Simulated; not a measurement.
`C[C@@H](F)[C@@H](C)F` + CH₃OH → `COC(C)F` + `CCF`  (substitution at a C–C bond)

Computed with an electronic-structure code on PBE0-D4/def2-TZVP structures; ΔE is electronic, products minus reactants. CBS: MP2 limit from def2 TZ/QZ plus the TZ coupled-cluster correction, frozen cores. This one scheme is used for every species. Functionals use def2-TZVPP. Each species was taken in one conformer, which may not be the lowest.

```json
{"level": "BHLYP-D4", "ΔE (kJ/mol)": "-1.4", "difference from CCSD(T)/CBS": "-7.4"}
{"level": "B2PLYP", "ΔE (kJ/mol)": "-2.5", "difference from CCSD(T)/CBS": "-8.5"}
{"level": "PBE", "ΔE (kJ/mol)": "-3.3", "difference from CCSD(T)/CBS": "-9.3"}
{"level": "revPBE", "ΔE (kJ/mol)": "-5.2", "difference from CCSD(T)/CBS": "-11.2"}
{"level": "r2SCAN0", "ΔE (kJ/mol)": "0.1", "difference from CCSD(T)/CBS": "-5.9"}
{"level": "BHLYP", "ΔE (kJ/mol)": "-4.3", "difference from CCSD(T)/CBS": "-10.3"}
{"level": "RPA@PBE/def2-TZVPP", "ΔE (kJ/mol)": "2.3", "difference from CCSD(T)/CBS": "-3.7"}
{"level": "HF/def2-SVP", "ΔE (kJ/mol)": "-13.2", "difference from CCSD(T)/CBS": "-19.2"}
{"level": "MP2/def2-SVP", "ΔE (kJ/mol)": "-1.6", "difference from CCSD(T)/CBS": "-7.6"}
{"level": "CCSD(T)/def2-SVP", "ΔE (kJ/mol)": "-3.8", "difference from CCSD(T)/CBS": "-9.8"}
{"level": "MP2/def2-TZVPP", "ΔE (kJ/mol)": "4.9", "difference from CCSD(T)/CBS": "-1.1"}
{"level": "CCSD/def2-TZVPP", "ΔE (kJ/mol)": "2.8", "difference from CCSD(T)/CBS": "-3.2"}
{"level": "CCSD(T)/def2-TZVPP", "ΔE (kJ/mol)": "2.9", "difference from CCSD(T)/CBS": "-3.1"}
{"level": "MP2/def2-QZVPP", "ΔE (kJ/mol)": "6.6", "difference from CCSD(T)/CBS": "0.6"}
{"level": "HF/CBS(def2)", "ΔE (kJ/mol)": "-8.4", "difference from CCSD(T)/CBS": "-14.4"}
{"level": "MP2/CBS(def2)", "ΔE (kJ/mol)": "8.0", "difference from CCSD(T)/CBS": "2.0"}
{"level": "CCSD(T)/CBS", "ΔE (kJ/mol)": "6.0", "difference from CCSD(T)/CBS": "0"}
```

Largest T1 diagnostic among the species: 0.011.

At CCSD(T), def2-SVP lies −9.8 kJ/mol from the extrapolated value and def2-TZVPP −3.1 kJ/mol. Leaving LDA and LC-ωPBE aside and taking each functional with its dispersion term where it has one, the values, not all of them listed here, spread over 6.3 kJ/mol, from BLYP-D4 to ωB97M-V. The D4 term adds +3.9 kJ/mol with B3LYP and +2.2 kJ/mol with PBE0; it sums over pairs of atoms, weighted by their polarisabilities, and B3LYP, whose exchange is more repulsive, gets the larger term.

B3LYP here is the variant with VWN-RPA as its local correlation; programs differ in this.

CCSD(T)/CBS has its own doubt, a few kJ/mol and more with outer-core shells, so smaller differences from it don't rank the levels.

Wall-clock times of runs on species here (6 to 14 atoms): BLYP-D4/def2-TZVPP single point (4 runs), 1.2 to 2.3 s each on 2 to 4 threads; BHLYP-D4/def2-TZVPP single point (4 runs), 1.3 to 3.4 s each on 2 to 4 threads; CCSD(T)/def2-SVP single point (4 runs), 0.55 to 15 s each on 2 to 4 threads; PBE0-D4/def2-TZVP relaxation (4 runs), 6 to 22 s each on 2 to 4 threads; CCSD(T)/def2-QZVPP single point, 87 s on 2 threads; CCSD(T)/def2-TZVPP single point (4 runs), 6.5 s to 12 min each on 2 to 4 threads. The processor was AMD EPYC 7R32 (where recorded). Some hosts were shared, and the program was a development build.
